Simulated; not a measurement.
Al–CH$_{2}$, quartet along the scale of all distances

Starting geometry (PBE0/def2-TZVP stationary point for this spin, not checked as a minimum):

| atom | x (Å) | y (Å) | z (Å) |
| --- | --- | --- | --- |
| Al | 0.0000 | 0.0000 | 0.6950 |
| C | 0.0000 | 0.0000 | -1.2528 |
| H | 0.0000 | 0.9163 | -1.8387 |
| H | 0.0000 | -0.9163 | -1.8387 |

From there all distances are scaled together; atoms are numbered as listed. Energies are in kJ/mol, counted from the starting geometry at the same level.

Basis 6-31G. Correlated methods freeze the noble-gas cores. Prefix R: restricted or restricted open-shell reference. Active spaces: valence = (9e, 10o) chosen from the atoms' valence shells.

Coupled cluster chose its determinant by a search with trial CCSD, here up to 0.78 eV above the lowest Hartree–Fock solution of its kind. Runs in a small pair space aren't shown, since their orbitals change along the scan. A value is left out where its run failed or describes another state than the reference as far as symmetry and spin tell, or, spin-broken singlets apart, can't be checked. So is a cluster or MP2 value whose T1 reaches 0.2, or 0.1 on a determinant over 1 eV above the lowest, or whose CCSD ends far below full CI on such a determinant. The reference follows the lowest state, whose symmetry changes from A2 to B1 between 1.715 and 1.984.

Full CI is exact within this basis and frozen core; it isn't the basis-set limit.

```tsv
scale of all distances	full CI	unpaired electrons (full CI)	error RCCSD	error BCCD(T)	error CASSCF (valence space)	error NEVPT2 (valence space)	error MRCISD (valence space)	error MRCISD+Q (valence space)
0.867	206.5	3.01	-2.0	-0.6	1.1	0.1	-0.8	-0.8
1.000	0.0	3.03	0.0	0.0	0.0	0.0	0.0	0.0
1.141	66.9	3.05	3.3	0.9	1.1	0.7	1.3	1.2
1.291	235.3	3.10	4.8	1.8	7.0	0.1	1.0	0.5
1.508	462.7	3.20	8.0	3.3	5.6	-0.1	-0.6	-1.0
1.715	613.8	3.42	17.9*	7.1*	0.3	1.0	-0.7	-0.9
1.984	720.8	3.85	32.5*	13.1*	-0.3	7.7	4.6	4.7
2.384	786.2	4.73	–	–	-12.5	2.3	-1.4	-1.0
```

An asterisk marks runs whose energy the program itself flagged as in doubt.

Unpaired electrons are Σ n²(2−n)² over natural occupations. Errors are those of relative energies. In total energy the starting point itself misses full CI by: RCCSD 7.9, BCCD(T) 2.0, CASSCF (valence space) 87.8, NEVPT2 (valence space) 26.3, MRCISD (valence space) 4.2, MRCISD+Q (valence space) 2.4 kJ/mol.

Spread of the error over the points with a reference, to 2.384 (largest less smallest): MRCISD+Q (valence space) 5.7, MRCISD (valence space) 6.0, NEVPT2 (valence space) 7.8, BCCD(T) 13.7 (7 of 8 points), CASSCF (valence space) 19.5, RCCSD 34.6 (7 of 8 points) kJ/mol.

Going outwards, the relative energy of MRCISD+Q (valence space) first misses by more than 4.2 kJ/mol (1 kcal/mol) at 1.984.

Time and hardware: 168 timed runs behind this (inputs of 4 atoms) needed 0.24 s to 10 min of wall time each (median 2.4 s), on one thread of Intel Xeon 6975P-C. For example: BCCD(T)/6-31G (8 runs), 0.57 to 6.5 s each; PBE0/6-31G (8 runs), 0.51 to 8 s each; PBE/6-31G (8 runs), 0.66 to 6 s each. Launch command: `dft run in.yaml --threads 1 --pin off --events-out ev --progress --plain --max-ram 2393MiB`. The times give a sense of scale, and aren't a controlled comparison. The hosts were shared, and the program was a development build.
